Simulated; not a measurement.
A nudged elastic band was laid between two geometries of C₂H₅O (8 atoms, charge 0, multiplicity 2).

Level of theory: UKS PBE0-D4/def2-SVP.

```
movable images  : 5
climbing image  : yes
spring          : 5.0 eV/Å²
optimiser       : quadratic models (default)
start path      : through a guess of the saddle point
force threshold : 0.05 eV/Å
iteration limit : 60
end points      : relaxed
```

Initial state:

```xyz
8
Properties=species:S:1:pos:R:3
H -0.572 -1.418 -0.257
C -0.125 -0.613 0.375
C 0.134 0.651 -0.426
O -0.862 -0.466 1.497
H 0.835 -1.086 0.699
H 0.630 1.408 0.199
H -0.813 1.079 -0.789
H 0.773 0.445 -1.299
```

Final state:

```xyz
8
Properties=species:S:1:pos:R:3
H -0.997 -1.926 0.738
C 0.053 -0.355 0.474
C 0.222 0.828 -0.398
O -0.993 -1.164 0.150
H 0.926 -0.831 0.941
H 0.984 1.506 0.012
H -0.727 1.384 -0.487
H 0.531 0.558 -1.429
```

Question: Which bonds break or form, and what moves?

Answer: Bonds broken: H1–C2. Bonds formed: H1–O4.

Question: Give the energies along the band, and the barrier.

Answer: The forces met the threshold. The highest image is number 2 of 0 to 6, 1.33 eV above the first end and 1.71 eV above the last; the last end lies 0.38 eV below the first. The profile has 2 maxima (images 2, 4) with wells between them (image 3): this band takes more than one step, which may be the mechanism or a detour left from its start path. Neighbouring images differ by up to 1.6 eV, so the band resolves the path poorly. A vibrational analysis at the climbing image gives one clearly imaginary mode, 1993i cm⁻¹: a first-order saddle point.

| image | path coordinate (Å) | energy (eV) | H1–C2 (Å) | H1–O4 (Å) |
| --- | --- | --- | --- | --- |
| 0 | 0.00 | 0.00 | 1.12 | 2.02 |
| 1 | 0.40 | 0.32 | 1.13 | 1.66 |
| 2 | 0.81 | 1.33 | 1.26 | 1.21 |
| 3 | 1.71 | -0.30 | 1.87 | 0.96 |
| 4 | 2.60 | -0.27 | 1.91 | 0.97 |
| 5 | 3.50 | -0.32 | 1.90 | 0.96 |
| 6 | 4.40 | -0.38 | 1.91 | 0.96 |

Question: What is the geometry of the highest image?

Answer: 
```xyz
8
Properties=species:S:1:pos:R:3
H -0.930 -1.349 0.214
C 0.057 -0.574 0.341
C 0.190 0.684 -0.449
O -0.982 -0.701 1.231
H 0.983 -1.124 0.591
H 0.591 1.491 0.192
H -0.789 1.017 -0.822
H 0.880 0.555 -1.296
```

The run took 64 s on 2 threads of Intel(R) Xeon(R) 6975P-C (Granite Rapids), with other jobs on the host, peak memory 0.17 GiB.
